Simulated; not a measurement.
**BH₃ + CH₃ radical: a complex and its separated parts**

Aim: how far the complex at one end of a reaction step lies below its separated, relaxed parts, level by level.

Method: PBE0-D4/def2-TZVP structures, single points in def2-TZVPP, no counterpoise correction; program: unnamed code, Gaussian basis.

Levels: SPW92, PBE-D4, BLYP-D4, r2SCAN-D4, B97M-V, PBE0-D4, B3LYP-D4, r2SCAN0-D4, BHLYP-D4, CAM-B3LYP-D4, wB97X-V, wB97M-V, B2PLYP, PBE-QIDH, RPA on PBE, Hartree-Fock, MP2, CCSD, CCSD(T).

Cores are frozen in the correlated methods. Orbitals are unrestricted. B3LYP uses VWN-RPA correlation. B2PLYP carries no dispersion term here.

21 further runs of the same task are left out: 21 set aside as unsound or not needed.

## 1. Where the work starts

The complex: 8 atoms, charge 0, spin multiplicity 2.

Atoms are counted from 1 here; the program's logs count them from 0.

Bond lengths: H1–B2 1.270 Å, B2–C3 1.706 Å, B2–H4 1.196 Å, B2–H5 1.196 Å, C3–H6 1.086 Å, C3–H7 1.086 Å, C3–H8 1.103 Å. Angles: H1–B2–C3 71.2°, H1–B2–H4 112.9°, H1–B2–H5 113.0°, C3–B2–H4 114.6°, C3–B2–H5 114.6°, H4–B2–H5 120.5°, B2–C3–H6 115.5°, B2–C3–H7 115.5°, B2–C3–H8 90.4°, H6–C3–H7 112.3°, H6–C3–H8 110.5°, H7–C3–H8 110.6°.

Geometry (Å):

| atom | x (Å) | y (Å) | z (Å) |
| --- | --- | --- | --- |
| H1 | 0.4445 | 1.1194 | -0.4075 |
| B2 | 0.8906 | 0.0457 | 0.1033 |
| C3 | -0.8007 | -0.0896 | -0.0726 |
| H4 | 1.2646 | 0.1860 | 1.2304 |
| H5 | 1.5250 | -0.6101 | -0.6695 |
| H6 | -1.3904 | 0.5733 | 0.5534 |
| H7 | -1.1625 | -0.1206 | -1.0959 |
| H8 | -0.7713 | -1.1042 | 0.3585 |

Its parts: BH₃ holds atoms 1, 2, 4, 5; CH₃ radical holds atoms 3, 6, 7, 8. Each part counts its atoms afresh in its own runs.

## 2. Relaxing BH₃ alone

relax-a/in.yaml

```yaml
crystal:
  periodic: [false, false, false]
  atoms:
    - {symbol: H, position_ang: [0.444549, 1.119411, -0.407486]}
    - {symbol: B, position_ang: [0.890647, 0.045730, 0.103303]}
    - {symbol: H, position_ang: [1.264597, 0.186043, 1.230407]}
    - {symbol: H, position_ang: [1.525041, -0.610053, -0.669533]}
basis:
  gaussian: {orbitals: def2-TZVP}
hamiltonian: {xc: pbe0, dispersion: d4}
relax: {f_tol: 0.005, max_steps: 200}
```

No record of the launch command was kept for these runs.

The runs that follow: Relaxing CH₃ radical alone; wB97M-V/def2-TZVPP; CCSD(T)/def2-TZVPP; CCSD(T)/def2-QZVPP; Vibrations of BH₃; Vibrations of CH₃ radical.

**Question.** What will these runs give? Wanted: complex less parts, CCSD(T)/def2-TZVPP; with zero-point energy; largest T1 diagnostic.

**Answer**, as computed:

| quantity | value |
| --- | --- |
| complex less parts, CCSD(T)/def2-TZVPP | -28.0 kJ/mol |
| with zero-point energy | -10.7 kJ/mol |
| largest T1 diagnostic | 0.014 |

At CCSD(T) the complex lies 28.0 kJ/mol below its parts. Among the functionals B2PLYP lands nearest to CCSD(T) (-1.9 kJ/mol) and SPW92 farthest (-110.6 kJ/mol). By rung, the mean size of the error is: LDA 110.6, GGA 35.0, meta-GGA 24.0, hybrid 18.4, range-separated hybrid 14.5, double hybrid 9.0 kJ/mol. PBE-D4 gives a relative energy 51.5 kJ/mol too low, outside chemical accuracy (1 kcal/mol, 4.2 kJ/mol). No counterpoise was applied, and triple zeta lacks some correlation, so the CCSD(T) reference has a basis error of its own, and close matches with it are partly luck.

Run times: 135 of the runs behind this (inputs of 3 to 8 atoms) took 0.2 s to 2.4 min of wall time each (median 1.4 s), on 2 threads (processor not recorded). Of these: PBE0-D4/def2-TZVPP (7 runs, 3 to 8 atoms), 0.25 to 2.1 s each; CAM-B3LYP-D4/def2-TZVPP (7 runs, 3 to 8 atoms), 0.35 to 2.2 s each; CCSD(T)/def2-TZVPP (7 runs, 3 to 8 atoms), 0.4 to 31 s each; PBE0-D4/def2-TZVP relaxation (4 runs, 3 to 5 atoms), 0.9 to 2.1 s each; CCSD(T)/def2-QZVPP (4 runs, 3 to 5 atoms), 2.9 to 9.5 s each; PBE0-D4/def2-TZVP (2 runs, 8 atoms), 13 to 32 s each. The times give a sense of scale, and aren't a controlled comparison. The program was a development build.
